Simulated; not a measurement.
Cost against result

The pair of CH4 (SMILES C, atoms 1–5) and CH2O2 (SMILES OC=O, atoms 6–10), both closed shells, in one local arrangement (a lower one may exist), relaxed at PBE0-D4/def2-TZVP:

```tsv
atom	x (Å)	y (Å)	z (Å)
C1	0.0193	-0.0828	-1.9472
H2	0.1794	-1.1192	-1.6497
H3	0.4034	0.0647	-2.9561
H4	0.5413	0.5806	-1.2582
H5	-1.0477	0.1405	-1.9336
O6	0.5395	0.8192	1.6502
C7	-0.3348	-0.1715	1.8466
O8	-0.4097	-0.8329	2.8382
H9	1.0816	0.8872	2.4506
H10	-0.9723	-0.2857	0.9592
```

Interaction energies are counterpoise-corrected; the time is that of the whole pair.

Basis: as named in each row; cores frozen in the correlated methods. B3LYP uses VWN-RPA correlation. Extrapolation: Hartree–Fock as exp(−7.88 √X), correlation as X^−2.97.

Times are rough, for one single point on 4 threads of a shared host (AMD EPYC 9R45).

The estimate by CCSD(T) at an estimated basis limit (MP2 extrapolated from triple and quadruple zeta, plus CCSD(T) − MP2 in triple zeta) is -0.80 kcal/mol.

```tsv
method	basis	time (s)	interaction energy (kcal/mol)	method less estimate
HF	STO-3G	under 1	0.24	1.04
PBE-D4	STO-3G	under 1	-0.63	0.17
SPW92	def2-SVP	under 1	-1.13	-0.33
B3LYP-D4	6-31G	under 1	-0.70	0.10
PBE-D4	def2-SVP	under 1	-0.83	-0.03
PBE0-D4	def2-SVP	under 1	-0.76	0.03
PBE-D4	def2-TZVPPD	under 1	-0.89	-0.09
revPBE-D4	def2-TZVPPD	under 1	-0.62	0.18
BLYP-D4	def2-TZVPPD	under 1	-0.48	0.32
wB97M-V	def2-SVP	under 1	-0.55	0.25
PBE0-D4	def2-TZVPPD	under 1	-0.83	-0.03
B3LYP-D4	def2-TZVPPD	under 1	-0.65	0.15
HSE06-D4	def2-TZVPPD	under 1	-0.83	-0.03
CCSD(T)	def2-SVP	under 1	-0.17	0.63
r2SCAN-D4	def2-TZVPPD	under 1	-0.70	0.10
B2PLYP	def2-TZVPPD	2	-0.18	0.62
wB97X-V	def2-TZVPPD	2	-0.79	0.01
B97M-V	def2-TZVPPD	2	-0.70	0.10
wB97M-V	def2-TZVPPD	2	-0.69	0.11
MP2	def2-QZVPPD	6	-0.71	0.09
CCSD(T)	def2-TZVPPD	33	-0.70	0.10
```

T1 diagnostic: at most 0.017.
